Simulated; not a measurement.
The input, for the program:

```yaml
crystal:
  periodic: [false, false, false]
  atoms:
    - {symbol: P, position_ang: [-0.000018, -0.308452, 2.734017]}
    - {symbol: Ga, position_ang: [0.000037, -0.331123, 0.518198]}
    - {symbol: P, position_ang: [-0.000017, -0.395718, -1.660508]}
    - {symbol: H, position_ang: [-0.000002, 1.035293, -1.591708]}
basis:
  gaussian: {orbitals: 6-31G}
magnetization: {spin_polarized: false}
correlation: {method: ccsdt_q_b, electrons: outside_noble_gas}
```

```sh
$ dft run in.yaml --threads 1 --pin off --events-out ev --progress --plain --max-ram 2393MiB
```

Log:

```
1021 factors; integrals over basis functions are off by at most 1.6e-7 eV
mean field evaluation 1: about -70878.6720 eV, gradient 1.3e1 eV
mean field evaluation 2: about -70878.7499 eV, gradient 1.3e1 eV
mean field evaluation 4: about -70880.0144 eV, gradient 2.6e0 eV
mean field evaluation 8: about -70880.1291 eV, gradient 4.6e-1 eV
mean field evaluation 16: about -70880.1343 eV, gradient 1.7e-6 eV
mean field evaluation 32: about -70880.1312 eV, gradient 3.4e-1 eV
mean field evaluation 64: about -70880.1324 eV, gradient 4.3e-1 eV
mean field evaluation 96: about -70880.1287 eV, gradient 4.1e-1 eV
mean field evaluation 128: about -70879.5862 eV, gradient 5.1e-1 eV
mean field evaluation 160: about -70871.9302 eV, gradient 1.4e-1 eV
...
cycle  20  -5.31244855 eV  change    6.2e-6 eV  update   5.7e-5
cycle  21  -5.31244776 eV  change    7.9e-7 eV  update   3.4e-5
cycle  22  -5.31243923 eV  change    8.5e-6 eV  update   2.4e-5
cycle  23  -5.31244134 eV  change   -2.1e-6 eV  update   1.5e-5
cycle  24  -5.31244667 eV  change   -5.3e-6 eV  update   1.1e-5
cycle  25  -5.31244576 eV  change    9.1e-7 eV  update   7.9e-6
cycle  26  -5.31244758 eV  change   -1.8e-6 eV  update   5.2e-6
cycle  27  -5.31244766 eV  change   -8.9e-8 eV  update   3.5e-6
cycle  28  -5.31244439 eV  change    3.3e-6 eV  update   2.1e-6
cycle  29  -5.31244367 eV  change    7.1e-7 eV  update   1.3e-6
perturbative correction -0.10480227 eV, -0.0038514123 hartree
Total energy: -70885.55153187 eV, -2604.9959708437 hartree
```

Ran on 1 thread of Arm Neoverse V1, shared host: 35 s wall, 0.27 GiB peak host memory.
